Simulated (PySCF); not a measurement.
Symmetry of computed structures. Theory: PBE0-D3(BJ)/def2-SVP geometry optimisation, gas phase in PySCF 2.14.0. The symmetry is that of the one conformer found, every atom within 0.08 Å of its image; none is proved a minimum here.

(1) `[NH2:1][C:2]#[O+:3]` (charge +1): symmetry, top, dipole?

(2) Point group, rotor type and polarity of benzvalene (`C1=CC2C3C1C23`)?

(3) Point group, rotor type and polarity of `[CH2:1]=[C:2]1[CH:3]=[CH:4][C:5]1[CH2+:6]` (charge +1 and doublet state) with C4–C5–C6–H 180° and 0°?

(4) Point group, rotor type and polarity of `[H]/[N:4]=[CH:3]\[C:2](=[CH2:1])[O:5][CH3:6]` with C1–C2–C3–N4 179°, C1–C2–O5–C6 0°, H–C6–O5–C2 -60° (nearest H)?

(5) What symmetry has `c1ccccc1`?

## Answers

(1) C2v; near-prolate asymmetric top; symmetry number 2; 4 operations, which sort the 5 atoms into 4 sets; dipole about the centre of mass 4.36 D, along a, the twofold axis; heavy atoms equivalent by symmetry: none.

(2) C2v; asymmetric top; symmetry number 2; 4 operations, which sort the 12 atoms into 6 sets; dipole 0.91 D, along a, the twofold axis; A, B, C = 7467, 5288, 3907 MHz.

(3) C2v; asymmetric top; symmetry number 2; 4 operations, which sort the 12 atoms into 6 sets; dipole about the centre of mass 0.52 D, along b, the twofold axis; A, B, C = 5924, 3973, 2378 MHz.

(4) Cs; asymmetric top; symmetry number 1; 2 operations, which sort the 13 atoms into 12 sets; dipole 3.52 D, in the ab plane, which is the mirror; A, B, C = 6316, 2876, 2001 MHz.

(5) D6h; oblate symmetric top; symmetry number 12; 24 operations, which sort the 12 atoms into 2 sets; dipole forbidden by symmetry (computed 0.00 D); A, B, C = 5696, 5695, 2848 MHz.

Time and hardware: 5 timed runs behind this (PBE0-D3(BJ)/def2-SVP geometry optimisation; inputs of 5 to 13 atoms) took 3.6 to 52 s of wall time each (median 34 s), on one thread of AMD EPYC 7B13 or Arm Neoverse V1 (where recorded). Some hosts were shared, so the times are rough.
